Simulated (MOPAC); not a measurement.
# C4H7 (SMILES CC1[CH]C1): PM6-D3H4 (COSMO thf)

What is the energy change on altering one bond length of C4H7 at PM6-D3H4 (COSMO thf)? Input form: an ASE script.

The results are computed with MOPAC 23.2.5.

5 further runs of the same task are left out: 1 that didn't finish, 4 set aside as unsound or not needed.

### 1 Starting point

C4H7 has 11 atoms, charge 0, and is taken as a doublet. As SMILES, `CC1[CH]C1`. The shape is that of a GFN2-xTB optimisation.

Bond lengths: C1–C2 1.513 Å, C2–C3 1.463 Å, C2–C4 1.521 Å, C3–C4 1.462 Å, C1–H5 1.089 Å, C1–H6 1.089 Å, C1–H7 1.087 Å, C2–H8 1.090 Å, C3–H9 1.069 Å, C4–H10 1.086 Å, C4–H11 1.082 Å. Some angles: C1–C2–C3 121.1°, C1–C2–C4 118.7°, C3–C2–C4 58.6°, C2–C3–C4 62.7°, C2–C4–C3 58.7°, C1–C2–H8 112.5°, C3–C2–H8 117.8°, C4–C2–H8 118.3°, C2–C1–H5 110.6°, C2–C1–H6 110.2°.

### 2 A single-point energy at PM6-D3H4 (COSMO thf)

mol.xyz reads:

```xyz
11

C     -0.781710     1.129540    -0.309880
C     -0.351880    -0.197900     0.274640
C      0.940230    -0.345770     0.944130
C      0.798120    -0.946270    -0.381190
H     -1.476390     0.977450    -1.134180
H     -1.276000     1.731680     0.450390
H      0.082030     1.678230    -0.677000
H     -1.192300    -0.776670     0.657840
H      1.218320    -0.765590     1.887240
H      0.770900    -2.026520    -0.486980
H      1.268680    -0.458170    -1.225020
```

calc.py reads:

```python
from ase.calculators.mopac import MOPAC
from ase.io import read

molecule = read("mol.xyz")
pm = MOPAC(label="job", method="PM6-D3H4", task="1SCF GRADIENTS EPS=7.43 AUX(PRECISION=6) THREADS=1 UHF DOUBLET")
molecule.calc = pm
energy = molecule.get_potential_energy()
print("energy / eV: %.6f" % energy)
print("forces (eV/A):")
for sym, f in zip(molecule.get_chemical_symbols(), molecule.get_forces()):
    print(f"{sym:2s} {f[0]:10.5f} {f[1]:10.5f} {f[2]:10.5f}")
print("heat of formation (kcal/mol): %.4f" % (pm.get_final_heat_of_formation() / 0.0433641153))
```

The run is started by

```bash
export ASE_MOPAC_COMMAND="mopac PREFIX.mop > /dev/null 2>&1"
python calc.py
```

The program printed:

```text
energy / eV: 2.350520
forces (eV/A):
C     0.11063   -0.42483    0.24071
C    -0.82812    0.74312   -0.15772
C     0.08516   -1.10961    1.16212
C     0.46419   -0.10195   -0.50026
H    -0.46890   -0.22154   -0.59399
H    -0.34287    0.38362    0.63340
H     0.67012    0.43648   -0.28673
H    -0.31285   -0.17337    0.15673
H     0.32666    0.69334   -0.18960
H    -0.01409   -0.37344   -0.00616
H     0.31007    0.14819   -0.45850
heat of formation (kcal/mol): 54.2043
```

The calculator wrote job.mop:

```
PM6-D3H4 1SCF GRADIENTS EPS=7.43 AUX(PRECISION=6) THREADS=1 UHF DOUBLET DISP RELSCF=0.0001 
Title: ASE calculation

 C  -0.78171 1 1.12954 1 -0.30988 1
 C  -0.35188 1 -0.1979 1 0.27464 1
 C  0.94023 1 -0.34577 1 0.94413 1
 C  0.79812 1 -0.94627 1 -0.38119 1
 H  -1.47639 1 0.97745 1 -1.13418 1
 H  -1.276 1 1.73168 1 0.45039 1
 H  0.08203 1 1.67823 1 -0.677 1
 H  -1.1923 1 -0.77667 1 0.65784 1
 H  1.21832 1 -0.76559 1 1.88724 1
 H  0.7709 1 -2.02652 1 -0.48698 1
 H  1.26868 1 -0.45817 1 -1.22502 1
```

Wall time 0.58 s (1 thread of AMD EPYC 9R45 (Zen 5), shared host).

### 3 The distorted shape, same level

mol.xyz reads:

```xyz
11

C     -0.824675     1.262230    -0.368308
C     -0.351880    -0.197900     0.274640
C      0.940230    -0.345770     0.944130
C      0.798120    -0.946270    -0.381190
H     -1.519355     1.110140    -1.192608
H     -1.318965     1.864370     0.391962
H      0.039065     1.810920    -0.735428
H     -1.192300    -0.776670     0.657840
H      1.218320    -0.765590     1.887240
H      0.770900    -2.026520    -0.486980
H      1.268680    -0.458170    -1.225020
```

job.py reads:

```python
from ase.calculators.mopac import MOPAC
from ase.io import read

atoms = read("mol.xyz")
calc = MOPAC(label="job", method="PM6-D3H4", task="1SCF GRADIENTS EPS=7.43 AUX(PRECISION=9) THREADS=1 UHF DOUBLET", charge=0)
atoms.calc = calc
epot = atoms.get_potential_energy()
print("energy / eV: %.6f" % epot)
print("forces (eV/A):")
for sym, f in zip(atoms.get_chemical_symbols(), atoms.get_forces()):
    print(f"{sym:2s} {f[0]:10.5f} {f[1]:10.5f} {f[2]:10.5f}")
```

The run is started by

```bash
export ASE_MOPAC_COMMAND="mopac PREFIX.mop > /dev/null 2>&1"
python job.py
```

The program printed:

```text
energy / eV: 2.669041
forces (eV/A):
C     0.96092   -2.88706    1.31541
C    -1.53282    3.31991   -1.31104
C    -0.18097   -0.86985    0.97884
C     0.23404    0.19419   -0.50460
H    -0.27013   -0.49551   -0.34068
H    -0.17339   -0.00611    0.64405
H     0.65007    0.02619   -0.09755
H    -0.28368    0.23112   -0.03927
H     0.32133    0.69946   -0.18182
H    -0.03031   -0.37724   -0.01290
H     0.30494    0.16490   -0.45043
```

The calculator wrote job.mop:

```
PM6-D3H4 1SCF GRADIENTS EPS=7.43 AUX(PRECISION=9) THREADS=1 UHF DOUBLET DISP RELSCF=0.0001 
Title: ASE calculation

 C  -0.824675 1 1.26223 1 -0.368308 1
 C  -0.35188 1 -0.1979 1 0.27464 1
 C  0.94023 1 -0.34577 1 0.94413 1
 C  0.79812 1 -0.94627 1 -0.38119 1
 H  -1.519355 1 1.11014 1 -1.192608 1
 H  -1.318965 1 1.86437 1 0.391962 1
 H  0.039065 1 1.81092 1 -0.735428 1
 H  -1.1923 1 -0.77667 1 0.65784 1
 H  1.21832 1 -0.76559 1 1.88724 1
 H  0.7709 1 -2.02652 1 -0.48698 1
 H  1.26868 1 -0.45817 1 -1.22502 1
```

Run time: 0.48 s. Hardware: 1 thread of AMD EPYC 9R45 (Zen 5), shared host.

### 4 Results

Level: PM6-D3H4 (COSMO thf).

```
                                                         quantity          value
                                        first shape: total energy   -21.42292 Eh
                                       first shape: dipole moment         0.85 D
                          first shape: HOMO energy (over α and β)       -9.73 eV
                                   first shape: dispersion energy   -2.83 kJ/mol
           first shape: heat of formation at this unrelaxed shape  54.2 kcal/mol
                                                first shape: ⟨S²⟩          0.756
                            first shape: largest force on an atom     1.609 eV/Å
                                    distorted shape: total energy   -21.41101 Eh
                                   distorted shape: dipole moment         0.84 D
                      distorted shape: HOMO energy (over α and β)       -9.72 eV
                               distorted shape: dispersion energy   -2.99 kJ/mol
       distorted shape: heat of formation at this unrelaxed shape  61.5 kcal/mol
                                            distorted shape: ⟨S²⟩          0.756
                        distorted shape: largest force on an atom     3.885 eV/Å
energy change with the C1–C2 bond stretched from 1.513 to 1.664 Å       0.319 eV
```

What this shows: With the C1–C2 bond stretched from 1.513 to 1.664 Å the energy rises by 0.32 eV (30.7 kJ/mol). The first shape isn't relaxed at this level, so the change isn't measured from a minimum. The largest force (first shape) is 1.61 eV/Å: the shape isn't a stationary point for this species at this level.
